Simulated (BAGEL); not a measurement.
# HF/aug-cc-pVDZ (density fitting with qzvpp-jkfit) run of CH3AlO (SMILES [CH3][Al]=[O])

Aim: the vertical ionisation energy of CH3AlO at HF/aug-cc-pVDZ (density fitting with qzvpp-jkfit), from 2 runs. 

Program for the calculation: BAGEL 1.2.2.

### Step 1. The molecule

The species is CH3AlO (6 atoms), meant as a singlet with charge 0. As SMILES, `[CH3][Al]=[O]`. Geometry: relaxed at PBE0-D4/def2-TZVP.

Bond lengths: C1–Al2 1.935 Å, Al2–O3 1.596 Å, C1–H4 1.092 Å, C1–H5 1.092 Å, C1–H6 1.092 Å. Angles: C1–Al2–O3 180.0°, Al2–C1–H4 110.5°, Al2–C1–H5 110.5°, Al2–C1–H6 110.5°, H4–C1–H5 108.4°, H4–C1–H6 108.4°, H5–C1–H6 108.4°.

### Step 2. A single-point energy at HF/aug-cc-pVDZ (density fitting with qzvpp-jkfit)

Contents of input.json:

```json
{ "bagel" : [

{
  "title" : "molecule",
  "basis" : "aug-cc-pvdz.json",
  "df_basis" : "qzvpp-jkfit",
  "angstrom" : "true",
  "geometry" : [
    { "atom" : "C", "xyz" : [   -0.412500,    0.498200,   -0.315400 ] },
    { "atom" : "Al", "xyz" : [    0.696700,   -0.841400,    0.532500 ] },
    { "atom" : "O", "xyz" : [    1.611700,   -1.946300,    1.232100 ] },
    { "atom" : "H", "xyz" : [    0.065200,    1.479100,   -0.263900 ] },
    { "atom" : "H", "xyz" : [   -1.383600,    0.560900,    0.180800 ] },
    { "atom" : "H", "xyz" : [   -0.577400,    0.249400,   -1.366100 ] }
  ]
},
{
  "title" : "hf"
},
{
  "title" : "print",
  "file" : "orbitals.molden",
  "orbitals" : "true"
}

]}
```

The basis set aug-cc-pVDZ is read from a file made from the Basis Set Exchange's data (not shown).

On the command line:

```sh
$ BAGEL_NUM_THREADS=1 BAGEL input.json > input.out
```

Output:

```text
* using 1 threads per process

  ===============================================================
  ===============================================================

  *** Geometry ***

  { "atom" : "C", "xyz" : [     -0.779512,      0.941462,     -0.596020 ] },
  { "atom" : "Al", "xyz" : [      1.316572,     -1.590016,      1.006279 ] },
  { "atom" : "O", "xyz" : [      3.045672,     -3.677974,      2.328332 ] },
  { "atom" : "H", "xyz" : [      0.123210,      2.795094,     -0.498699 ] },
  { "atom" : "H", "xyz" : [     -2.614625,      1.059947,      0.341662 ] },
  { "atom" : "H", "xyz" : [     -1.091128,      0.471298,     -2.581555 ] },

  Number of auxiliary basis functions:      334

  Since a DF basis is specified, we compute 2- and 3-index integrals:
    o Being stored without compression. Storage requirement is 0.027 GB

  Number of basis functions:      100
  Number of electrons      :       30

    * METHOD: MOLECULE                             0.09

  *** RHF ***

  === Nuclear Repulsion ===
    83.9095531779

      * DIIS with orbital gradients will be used.

  === RHF iteration (aug-cc-pvdz.json) ===
      0       -355.92102181          0.02435939           0.02
      1       -355.78770245          0.03589514           0.02
      2       -356.37587500          0.00464269           0.02
      3       -356.38319169          0.00160310           0.02
      4       -356.38483191          0.00046740           0.02
      5       -356.38502256          0.00009911           0.02
      6       -356.38504091          0.00004759           0.02
      7       -356.38504634          0.00001330           0.02
      8       -356.38504668          0.00000419           0.02
      9       -356.38504670          0.00000158           0.02
     10       -356.38504671          0.00000032           0.02
     11       -356.38504671          0.00000021           0.02
     12       -356.38504671          0.00000004           0.02
     13       -356.38504671          0.00000002           0.02
     14       -356.38504671          0.00000001           0.02
    * SCF iteration converged.

    * Permanent dipole moment:
           (    1.524469,    -1.840802,     1.165609) a.u.

    * METHOD: HF                                   0.44

    * METHOD: PRINT                                0.02

  ===============================================================
```

It took 0.8 s on 1 thread of Arm Neoverse V2, shared host.

### Step 3. The doublet cation at the same level

Contents of input.json:

```json
{ "bagel": [

{
  "title": "molecule",
  "basis": "aug-cc-pvdz.json",
  "df_basis": "qzvpp-jkfit",
  "angstrom": true,
  "geometry": [
    { "atom": "C", "xyz": [      -0.412500,       0.498200,      -0.315400 ] },
    { "atom": "Al", "xyz": [       0.696700,      -0.841400,       0.532500 ] },
    { "atom": "O", "xyz": [       1.611700,      -1.946300,       1.232100 ] },
    { "atom": "H", "xyz": [       0.065200,       1.479100,      -0.263900 ] },
    { "atom": "H", "xyz": [      -1.383600,       0.560900,       0.180800 ] },
    { "atom": "H", "xyz": [      -0.577400,       0.249400,      -1.366100 ] }
  ]
},

{ "title": "uhf", "charge": 1, "nopen": 1 },

{ "title": "print", "file": "orbitals.molden", "orbitals": true }

]}
```

The basis set aug-cc-pVDZ is read from a file made from the Basis Set Exchange's data (not shown).

On the command line:

```sh
$ BAGEL_NUM_THREADS=1 BAGEL input.json > input.out
```

Output:

```text
* using 1 threads per process

  ===============================================================
  ===============================================================

  *** Geometry ***

  { "atom" : "C", "xyz" : [     -0.779512,      0.941462,     -0.596020 ] },
  { "atom" : "Al", "xyz" : [      1.316572,     -1.590016,      1.006279 ] },
  { "atom" : "O", "xyz" : [      3.045672,     -3.677974,      2.328332 ] },
  { "atom" : "H", "xyz" : [      0.123210,      2.795094,     -0.498699 ] },
  { "atom" : "H", "xyz" : [     -2.614625,      1.059947,      0.341662 ] },
  { "atom" : "H", "xyz" : [     -1.091128,      0.471298,     -2.581555 ] },

  Number of auxiliary basis functions:      334

  Since a DF basis is specified, we compute 2- and 3-index integrals:
    o Being stored without compression. Storage requirement is 0.027 GB

  Number of basis functions:      100
  Number of electrons      :       30

    * METHOD: MOLECULE                             0.09

  *** Open-shell HF ***

  === Nuclear Repulsion ===
    83.9095531779

      * DIIS with orbital gradients will be used.

  === UHF iteration (aug-cc-pvdz.json) ===
      0       -355.65136043          0.03972258           0.05
      1       -355.49243494          0.06372138           0.05
      2       -355.36642174          0.05288332           0.05
      3       -355.99334344          0.01423158           0.05
      4       -356.04067638          0.00604269           0.05
      5       -356.05908756          0.00392228           0.05
      6       -356.07028358          0.00293170           0.05
      7       -356.07194989          0.00080507           0.05
      8       -356.07321413          0.00037878           0.05
      9       -356.07346115          0.00013101           0.05
[... 21 lines of this table left out ...]
     31       -356.07370129          0.00000002           0.05
     32       -356.07370129          0.00000001           0.05
     33       -356.07370129          0.00000001           0.05
     34       -356.07370129          0.00000001           0.05
    * SCF iteration converged.

    * S^2 (UHF) is 0.7675

    * Permanent dipole moment:
           (    0.517064,    -0.624227,     0.395404) a.u.

    * METHOD: UHF                                  1.76

    * METHOD: PRINT                                0.02

  ===============================================================
```

Run time: 2 s. Hardware: 1 thread of Arm Neoverse V2, shared host.

### Step 4. Summary of results

At HF/aug-cc-pVDZ (density fitting with qzvpp-jkfit):

| quantity | value |
| --- | --- |
| singlet CH3AlO: total energy | -356.38505 Eh |
| singlet CH3AlO: dipole moment | 6.76 D |
| singlet CH3AlO: HOMO energy | -10.57 eV |
| singlet CH3AlO: LUMO energy | 0.26 eV |
| singlet CH3AlO: HOMO–LUMO gap | 10.83 eV |
| doublet cation: total energy | -356.07370 Eh |
| doublet cation: ⟨S²⟩ | 0.767 |
| vertical ionisation energy (to the doublet cation) | 8.472 eV |

What this shows: The vertical ionisation energy comes to 8.47 eV (195 kcal/mol). −ε(HOMO) before ionisation, 10.57 eV, is 2.10 eV above this ionisation energy.
